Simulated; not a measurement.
**SbH2⁺, singlet: breathe scan**

Starting geometry (PBE0/def2-TZVP stationary point for this spin, not checked as a minimum):

```xyz
3

Sb    0.0000   -0.0196    0.0000
H     0.0000    1.1863   -1.2103
H     0.0000    1.1864    1.2102
```

From there all distances are scaled together; atoms are numbered as listed. Energies are in eV, counted from the starting geometry at the same level.

Basis def2-SVP with its core potentials. Only valence electrons are correlated (noble-gas cores and the filled d shells of p-block atoms frozen). R marks a restricted (for open shells ROHF) determinant. Active spaces: valence = (6e, 6o) chosen from the atoms' valence shells. No spin–orbit coupling is included; scalar relativity enters through the core potentials alone.

Runs in a small pair space aren't shown, since their orbitals change along the scan. A value is left out where its run failed or describes another state than the reference as far as symmetry and spin tell, or, spin-broken singlets apart, can't be checked.

Full CI is exact within this basis and frozen core; it isn't the basis-set limit.

| scale of all distances | full CI | unpaired electrons (full CI) | error CISD | error RCCSD | error BCCD(T) | error RCCSDT(Q) | error CASSCF (valence space) | error MRCISD (valence space) |
| --- | --- | --- | --- | --- | --- | --- | --- | --- |
| 0.867 | 1.147 | 0.05 | – | -0.012 | -0.003 | 0.000 | 0.083 | -0.011 |
| 1.000 | 0.000 | 0.07 | 0.000 | 0.000 | 0.000 | 0.000 | 0.000 | 0.000 |
| 1.121 | 0.435 | 0.10 | 0.045 | 0.017 | 0.004 | 0.000 | -0.077 | 0.002 |
| 1.290 | 1.776 | 0.24 | 0.163 | 0.055 | 0.011 | 0.000 | -0.165 | 0.000 |
| 1.477 | 3.233 | 0.68 | 0.407 | 0.120 | 0.016 | -0.002 | -0.225 | -0.005 |
| 1.763 | 4.587 | 2.18 | 1.050 | 0.225 | -0.080 | -0.020 | -0.270 | -0.015 |
| 2.003 | 5.016 | 3.34 | 1.686 | 0.180* | -0.434* | 0.165* | -0.292 | -0.023 |
| 2.380 | 5.188 | 3.92 | 2.582 | -0.014* | -1.054* | 1.385* | – | – |

An asterisk marks runs whose energy the program itself flagged as in doubt.

Unpaired electrons are Σ n²(2−n)² over natural occupations. Errors are those of relative energies. In total energy the starting point itself misses full CI by: CISD 0.178, RCCSD 0.066, BCCD(T) 0.015, RCCSDT(Q) 0.001, CASSCF (valence space) 1.470, MRCISD (valence space) 0.045 eV.

Spread of the error over the points with a reference, to 2.380 (largest less smallest): MRCISD (valence space) 0.024 (7 of 8 points), RCCSD 0.240, CASSCF (valence space) 0.376 (7 of 8 points), BCCD(T) 1.070, RCCSDT(Q) 1.405, CISD 2.582 (7 of 8 points) eV.

Going outwards, the relative energy of CISD first misses by more than 0.043 eV (1 kcal/mol) at 1.121.

Going outwards, the relative energy of RCCSDT(Q) first misses by more than 0.043 eV (1 kcal/mol) at 2.003.

BCCD(T) turns over: its perturbative term grows as the gap closes, and it ends 1.054 eV too low at 2.380. CISD is cut at a fixed excitation level from one determinant, and lies 2.582 eV too high at 2.380.

Timing: 184 timed runs behind this (inputs of 3 atoms; 2 unconverged or failed) lasted 1.4 s to 2.2 min of wall time each (median 8.5 s), on one thread of Intel Xeon at 2.5 GHz. Of these: PBE0/def2-SVP (16 runs), 1.4 to 41 s each; BCCD(T)/def2-SVP (8 runs), 2.6 to 17 s each; PBE/def2-SVP (8 runs), 2.5 to 25 s each; CCSD(T)/def2-SVP (16 runs), 1.8 to 50 s each; CCSDT(Q)/def2-SVP (16 runs), 4.1 to 68 s each; CCSDTQ/def2-SVP (8 runs), 22 to 73 s each. Launch command: `dft run in.yaml --threads 1 --pin off --events-out ev --progress --plain --max-ram 2393MiB`. The times give a sense of scale, and aren't a controlled comparison. The hosts were shared, and the program was a development build.
